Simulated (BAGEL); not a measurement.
# singlet [C2H3Cl2]+ at 6 levels

Aim: a comparison of 6 runs (HF/STO-3G, HF/3-21G, HF/6-31G*, B3LYP/6-31G*, B3LYP/cc-pVDZ, PBE0/cc-pVDZ) of singlet [C2H3Cl2]+. 

Program for the calculation: BAGEL 1.2.2.

4 further runs of the same task are left out: 2 that didn't finish, 2 set aside as unsound or not needed. Runs told in other sessions of the task aren't counted.

## (1) Starting point

[C2H3Cl2]+: 7 atoms, total charge +1, spin state singlet. As SMILES of the parent species, `Cl[CH]CCl`. The shape is that of a GFN2-xTB optimisation. This is one conformer, not always the lowest. That shape belongs to the parent species and isn't relaxed for this state.

Bond lengths: Cl1–C2 1.688 Å, C2–C3 1.436 Å, C3–Cl4 1.889 Å, C2–H5 1.077 Å, C3–H6 1.086 Å, C3–H7 1.086 Å. Angles: Cl1–C2–C3 120.4°, C2–C3–Cl4 110.5°, Cl1–C2–H5 115.7°, C3–C2–H5 121.9°, C2–C3–H6 112.9°, C2–C3–H7 114.0°, Cl4–C3–H6 102.8°, Cl4–C3–H7 103.1°, H6–C3–H7 112.4°.

## (2) The energy at HF/STO-3G (density fitting with qzvpp-jkfit) (run 1)

Contents of input.json:

```json
{ "bagel": [

{
  "title": "molecule",
  "basis": "sto-3g",
  "df_basis": "qzvpp-jkfit",
  "angstrom": true,
  "geometry": [
    { "atom": "Cl", "xyz": [   -2.096700,    0.342060,    0.487310 ] },
    { "atom": "C", "xyz": [   -0.591680,    0.571500,   -0.242590 ] },
    { "atom": "C", "xyz": [    0.566540,   -0.121890,    0.248530 ] },
    { "atom": "Cl", "xyz": [    0.702470,   -1.830270,   -0.545720 ] },
    { "atom": "H", "xyz": [   -0.609880,    1.031300,   -1.216290 ] },
    { "atom": "H", "xyz": [    1.499090,    0.353120,   -0.042090 ] },
    { "atom": "H", "xyz": [    0.530150,   -0.345810,    1.310850 ] }
  ]
},
{
  "title": "hf",
  "charge": 1
},
{
  "title": "print",
  "file": "orbitals.molden",
  "orbitals": true
}

]}
```

Command:

```
$ BAGEL_NUM_THREADS=1 BAGEL input.json > input.out
```

Standard output:

```text
* using 1 threads per process

  ===============================================================
  ===============================================================

  *** Geometry ***

  { "atom" : "Cl", "xyz" : [     -3.962189,      0.646400,      0.920882 ] },
  { "atom" : "C", "xyz" : [     -1.118113,      1.079978,     -0.458429 ] },
  { "atom" : "C", "xyz" : [      1.070605,     -0.230339,      0.469654 ] },
  { "atom" : "Cl", "xyz" : [      1.327476,     -3.458709,     -1.031261 ] },
  { "atom" : "H", "xyz" : [     -1.152506,      1.948875,     -2.298455 ] },
  { "atom" : "H", "xyz" : [      2.832870,      0.667300,     -0.079539 ] },
  { "atom" : "H", "xyz" : [      1.001838,     -0.653486,      2.477147 ] },

  Number of auxiliary basis functions:      460

  Since a DF basis is specified, we compute 2- and 3-index integrals:
    o Being stored without compression. Storage requirement is 0.004 GB

  Number of basis functions:       31
  Number of electrons      :       49

    * METHOD: MOLECULE                             0.13

  *** RHF ***

  === Nuclear Repulsion ===
   188.5076938628

      * DIIS with orbital gradients will be used.

  === RHF iteration (sto-3g) ===
      0       -985.10185344          0.02686832           0.02
      1       -985.27559419          0.01767274           0.02
      2       -985.36416694          0.00176427           0.02
[... 11 lines of this table left out ...]
     14       -985.36640140          0.00000000           0.02
    * SCF iteration converged.

    * Permanent dipole moment:
           (   -0.147994,    -1.749505,     0.105194) a.u.

    * METHOD: HF                                   0.34

    * METHOD: PRINT                                0.00

  ===============================================================
```

Wall time 0.7 s (1 thread of Arm Neoverse V2, shared host); peak memory 0.083 GiB.

## (3) The energy at HF/3-21G (density fitting with qzvpp-jkfit) (run 2)

Contents of job.json:

```json
{ "bagel" : [

{
  "title" : "molecule",
  "basis" : "3-21g",
  "df_basis" : "qzvpp-jkfit",
  "angstrom" : true,
  "geometry" : [
    { "atom" : "Cl", "xyz" : [      -2.096700,       0.342060,       0.487310 ] },
    { "atom" : "C", "xyz" : [      -0.591680,       0.571500,      -0.242590 ] },
    { "atom" : "C", "xyz" : [       0.566540,      -0.121890,       0.248530 ] },
    { "atom" : "Cl", "xyz" : [       0.702470,      -1.830270,      -0.545720 ] },
    { "atom" : "H", "xyz" : [      -0.609880,       1.031300,      -1.216290 ] },
    { "atom" : "H", "xyz" : [       1.499090,       0.353120,      -0.042090 ] },
    { "atom" : "H", "xyz" : [       0.530150,      -0.345810,       1.310850 ] }
  ]
},

{
  "title" : "hf",
  "charge" : 1
},

{
  "title" : "print",
  "file" : "orbitals.molden",
  "orbitals" : true
}

]}
```

Command:

```
$ BAGEL_NUM_THREADS=1 BAGEL job.json > job.out
```

Standard output:

```text
* using 1 threads per process

  ===============================================================
  ===============================================================

  *** Geometry ***

  { "atom" : "Cl", "xyz" : [     -3.962189,      0.646400,      0.920882 ] },
  { "atom" : "C", "xyz" : [     -1.118113,      1.079978,     -0.458429 ] },
  { "atom" : "C", "xyz" : [      1.070605,     -0.230339,      0.469654 ] },
  { "atom" : "Cl", "xyz" : [      1.327476,     -3.458709,     -1.031261 ] },
  { "atom" : "H", "xyz" : [     -1.152506,      1.948875,     -2.298455 ] },
  { "atom" : "H", "xyz" : [      2.832870,      0.667300,     -0.079539 ] },
  { "atom" : "H", "xyz" : [      1.001838,     -0.653486,      2.477147 ] },

  Number of auxiliary basis functions:      460

  Since a DF basis is specified, we compute 2- and 3-index integrals:
    o Being stored without compression. Storage requirement is 0.009 GB

  Number of basis functions:       50
  Number of electrons      :       49

    * METHOD: MOLECULE                             0.13

  *** RHF ***

  === Nuclear Repulsion ===
   188.5076938628

      * DIIS with orbital gradients will be used.

  === RHF iteration (3-21g) ===
      0       -991.13395031          0.01937983           0.03
      1       -991.21609455          0.01366045           0.03
      2       -991.25834565          0.00177487           0.03
[... 13 lines of this table left out ...]
     16       -991.26023125          0.00000000           0.03
    * SCF iteration converged.

    * Permanent dipole moment:
           (   -0.066436,    -1.677478,     0.051037) a.u.

    * METHOD: HF                                   0.59

    * METHOD: PRINT                                0.01

  ===============================================================
```

Run time: 0.97 s. Hardware: 1 thread of Arm Neoverse V2, shared host; peak memory 0.083 GiB.

Run 3 isn't shown in full; the table further down has it.

## (4) A single-point energy at B3LYP/6-31G(d) (density fitting with qzvpp-jkfit, spherical functions) (run 4)

Contents of calc.json:

```json
{ "bagel" : [

{
  "title" : "molecule",
  "basis" : "6-31gs.json",
  "df_basis" : "qzvpp-jkfit",
  "angstrom" : true,
  "geometry" : [
    { "atom" : "Cl", "xyz" : [   -2.096700,    0.342060,    0.487310 ] },
    { "atom" : "C", "xyz" : [   -0.591680,    0.571500,   -0.242590 ] },
    { "atom" : "C", "xyz" : [    0.566540,   -0.121890,    0.248530 ] },
    { "atom" : "Cl", "xyz" : [    0.702470,   -1.830270,   -0.545720 ] },
    { "atom" : "H", "xyz" : [   -0.609880,    1.031300,   -1.216290 ] },
    { "atom" : "H", "xyz" : [    1.499090,    0.353120,   -0.042090 ] },
    { "atom" : "H", "xyz" : [    0.530150,   -0.345810,    1.310850 ] }
  ]
},
{ "title" : "ks", "xc_func" : "b3lyp", "charge" : 1 },
{ "title" : "print", "file" : "orbitals.molden", "orbitals" : true }

]}
```

The basis set 6-31G* is read from a file made from the Basis Set Exchange's data (not shown).

Command:

```
$ BAGEL_NUM_THREADS=1 BAGEL calc.json > calc.out
```

Standard output:

```text
* using 1 threads per process

  ===============================================================
  ===============================================================

  *** Geometry ***

[... 20 lines left out ...]
    * Removing 13062 points whose weight is below 1.00e-10
[... 2 lines left out ...]
  === Nuclear Repulsion ===
   188.5076938628

       - DIIS with orbital gradients will be used.

  === KS iteration (b3lyp / 6-31gs.json) ===
      0       -980.40733739          0.13407649           0.26
      1       -974.64677157          0.15583554           0.25
      2       -947.33054828          0.17882081           0.30
[... 17 lines of this table left out ...]
     20       -998.02834430          0.00000001           0.22
    * SCF iteration converged.

    * Permanent dipole moment:
           (    0.087853,    -1.418731,    -0.092174) a.u.

    * METHOD: KS                                   5.56

    * METHOD: PRINT                                0.01

  ===============================================================
```

Wall time 6 s (1 thread of Arm Neoverse V2, shared host); peak memory 0.34 GiB.

Run 5 isn't shown in full; the table further down has it.

## (5) The energy at PBE0/cc-pVDZ (density fitting with qzvpp-jkfit) (run 6)

Contents of input.json:

```json
{ "bagel" : [

{
  "title" : "molecule",
  "basis" : "cc-pvdz.json",
  "df_basis" : "qzvpp-jkfit",
  "angstrom" : true,
  "geometry" : [
    { "atom" : "Cl", "xyz" : [      -2.096700,       0.342060,       0.487310 ] },
    { "atom" : "C", "xyz" : [      -0.591680,       0.571500,      -0.242590 ] },
    { "atom" : "C", "xyz" : [       0.566540,      -0.121890,       0.248530 ] },
    { "atom" : "Cl", "xyz" : [       0.702470,      -1.830270,      -0.545720 ] },
    { "atom" : "H", "xyz" : [      -0.609880,       1.031300,      -1.216290 ] },
    { "atom" : "H", "xyz" : [       1.499090,       0.353120,      -0.042090 ] },
    { "atom" : "H", "xyz" : [       0.530150,      -0.345810,       1.310850 ] }
  ]
},

{ "title" : "ks", "xc_func" : "pbe0", "charge" : 1 },

{ "title" : "print", "file" : "orbitals.molden", "orbitals" : true }

]}
```

The basis set cc-pVDZ is read from a file made from the Basis Set Exchange's data (not shown).

Command:

```
$ BAGEL_NUM_THREADS=1 BAGEL input.json > input.out
```

Standard output:

```text
* using 1 threads per process

  ===============================================================
  ===============================================================

  *** Geometry ***

[... 20 lines left out ...]
    * Removing 13062 points whose weight is below 1.00e-10
[... 2 lines left out ...]
  === Nuclear Repulsion ===
   188.5076938628

       - DIIS with orbital gradients will be used.

  === KS iteration (pbe0 / cc-pvdz.json) ===
      0       -980.46367419          0.08857337           0.28
      1       -974.65290622          0.16251067           0.25
      2       -970.23347348          0.17006747           0.32
[... 20 lines of this table left out ...]
     23       -997.65512245          0.00000001           0.24
    * SCF iteration converged.

    * Permanent dipole moment:
           (    0.086618,    -1.400992,    -0.087637) a.u.

    * METHOD: KS                                   7.01

    * METHOD: PRINT                                0.01

  ===============================================================
```

Run time: 7.5 s. Hardware: 1 thread of Arm Neoverse V2, shared host; peak memory 0.36 GiB.

## (6) Overview of the runs

| run | level | energy (Eh) | HOMO energy (eV) | LUMO energy (eV) | HOMO–LUMO gap (eV) | wall time |
| --- | --- | --- | --- | --- | --- | --- |
| 1 | HF/STO-3G (density fitting with qzvpp-jkfit) | -985.366401 | -16.97 | -6.26 | 10.71 | 0.7 s |
| 2 | HF/3-21G (density fitting with qzvpp-jkfit) | -991.260231 | -17.92 | -7.39 | 10.52 | 0.97 s |
| 3 | HF/6-31G* (density fitting with qzvpp-jkfit, spherical functions) | -996.078897 | -17.65 | -7.00 | 10.65 | 1.3 s |
| 4 | B3LYP/6-31G* (density fitting with qzvpp-jkfit, spherical functions) | -998.028344 | -13.93 | -11.05 | 2.88 | 6 s |
| 5 | B3LYP/cc-pVDZ (density fitting with qzvpp-jkfit) | -998.082592 | -13.92 | -11.04 | 2.88 | 7.2 s |
| 6 | PBE0/cc-pVDZ (density fitting with qzvpp-jkfit) | -997.655122 | -14.24 | -10.92 | 3.32 | 7.5 s |

## (7) Summary of results

| quantity | value |
| --- | --- |
| run 6: total energy | -997.65512 Eh |
| run 6: HOMO energy | -14.24 eV |
| run 6: LUMO energy | -10.92 eV |
| run 6: HOMO–LUMO gap | 3.32 eV |

What this shows: The HOMO–LUMO gap runs from 2.88 eV (B3LYP/6-31G*) to 10.71 eV (HF/STO-3G). The two ends differ in method and basis. Totals of different functionals can't be ranked against each other. In run 1 the basis is minimal, so the values are rough. All runs together took 24 s, the longest 7.5 s.
